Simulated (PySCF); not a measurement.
Mapped SMILES: `[CH2:1]=[CH:2][O:3][CH:4]([CH3:5])[CH3:6]`. Each H is labelled by its parent atom. Ha(C1) is cis to O3; Hb(C1) is trans to O3.

[PySCF 2.14.0 with density-fitted response routines: geometry: PBE0-D3(BJ)/def2-TZVP; B97-2/pcSseg-2 with gauge-including orbitals; averaged over atoms made equivalent by symmetry, fast rotation or ring inversion; a single conformation; in vacuum; no relativistic terms]

References, each an isolated molecule treated in the same way: 13C (σref 185.38), 1H (σref 31.64) vs TMS; H2O for 17O (σref 327.66).

```json
{"atoms": "H(C2)", "nucleus": "1H", "count": "1", "δ (ppm)": "6.73"}
{"atoms": "H(C4)", "nucleus": "1H", "count": "1", "δ (ppm)": "4.30"}
{"atoms": "C4", "nucleus": "13C", "count": "1", "δ (ppm)": "72.1"}
{"atoms": "H(C5)/H(C6)", "nucleus": "1H", "count": "6", "δ (ppm)": "?"}
{"atoms": "C5/C6", "nucleus": "13C", "count": "2", "δ (ppm)": "22.5"}
{"atoms": "Hb(C1)", "nucleus": "1H", "count": "1", "δ (ppm)": "4.08"}
{"atoms": "O3", "nucleus": "17O", "count": "1", "δ (ppm)": "162.8"}
{"atoms": "C2", "nucleus": "13C", "count": "1", "δ (ppm)": "159.7"}
{"atoms": "C1", "nucleus": "13C", "count": "1", "δ (ppm)": "?"}
{"atoms": "Ha(C1)", "nucleus": "1H", "count": "1", "δ (ppm)": "?"}
```

Q: Fill in the missing shifts.

A: 
- C1: 86.5 ppm, β carbon of an enol-ether or enamine type C=C; the O or N lone pair pushes π density onto this β carbon and shields it
- Ha(C1): 4.05 ppm, hydrogen on a β carbon of an enol-ether or enamine type C=C; lone-pair donation from O or N shields it, upfield of ordinary alkene protons
- H(C5)/H(C6): 1.21 ppm, hydrogen on a methyl carbon

Shifts are as computed. Against solution values, carbons near 30 ppm lie about +3 ppm off and those near 130 ppm about +7 ppm. Of 1211 compounds with measured shifts, 218 miss one by over three times the rms of a fit or turn the order of signals round; such compounds aren't used in these exercises. Experimental scales use liquid or dissolved standards, which lie at an offset from isolated H2O (liquid H2O: subtract about 36 ppm).

Time and hardware: the B97-2/pcSseg-2 NMR shielding run behind this (16 atoms in its input) took 56 s of wall time on one thread of Arm Neoverse V1, with a peak memory of 1.5 GiB. The host was shared, so the time is rough.
